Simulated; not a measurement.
Input for the program: R-PBE/def2-TZVPPD on CH4 (SMILES C) with ghost functions, monomers drawn apart or pushed together. Files ending in .json are basis or fitting sets from the Basis Set Exchange.

Input:
```yaml
crystal:
  periodic: [false, false, false]
  atoms:
    - {symbol: C, position_ang: [-0.08193111, 0.00140635, -0.31312880]}
    - {symbol: H, position_ang: [-1.03739562, -0.09533839, 0.20060159]}
    - {symbol: H, position_ang: [0.30176182, 1.01278211, -0.18486414]}
    - {symbol: H, position_ang: [0.62756166, -0.71108372, 0.10463248]}
    - {symbol: H, position_ang: [-0.21933825, -0.20103873, -1.37433529]}
basis:
  gaussian:
    orbitals: def2-TZVPPD.json
    ghost_atoms:
      - {symbol: C, position_ang: [-0.06373544, 1.27747573, 6.53180105]}
      - {symbol: Si, position_ang: [0.27869032, -0.56278797, 6.65091708]}
      - {symbol: H, position_ang: [-0.18635747, 1.58281083, 5.49184460]}
      - {symbol: H, position_ang: [0.75792745, 1.85427873, 6.96021515]}
      - {symbol: H, position_ang: [-0.97604732, 1.53765726, 7.07165458]}
      - {symbol: H, position_ang: [-0.83703442, -1.34342360, 6.06350972]}
      - {symbol: H, position_ang: [0.43558119, -0.97106701, 8.06874001]}
      - {symbol: H, position_ang: [1.52450179, -0.91325529, 5.92695448]}
hamiltonian:
  xc: {name: PBE}
scf: {lower_state_search: off}
```

Program output:

```
WARN dft: RAYON_NUM_THREADS=1 ignored (pool sized by the plan → 1); use --threads N
Functional definition: PBE
these checks for a lower state are left out or cut short: stability, starts, cluster_reference, orbital_swaps, neighbouring_geometries, increment
integrals: 0.17 GiB planned
1180 factors; their error is unknown
mean field: 1.29 GiB planned
mean field evaluation 1: about -1093.6205 eV, gradient 5.8e1 eV
mean field evaluation 2: about -1085.4081 eV, gradient 7.3e1 eV
mean field evaluation 4: about -1101.1080 eV, gradient 2.4e-1 eV
mean field evaluation 8: about -1101.0897 eV, gradient 4.4e-1 eV
mean field -1101.08993684 eV, -40.4643088332 hartree, gradient 3.7e-6 eV, S^2 0.000000; 0 other end points of the search recorded, 0 dependent functions left out
reference -1101.08996915 eV, -40.4643100207 hartree; 5, 5 occupied and 287, 287 virtual orbitals, 1180 factors
Total energy: -1101.08996915 eV, -40.4643100207 hartree
Checks for a lower state left out: stability, starts, cluster_reference, orbital_swaps, neighbouring_geometries, increment
```

Self-consistency was reached.

Cost: roughly 2.4 core-seconds.
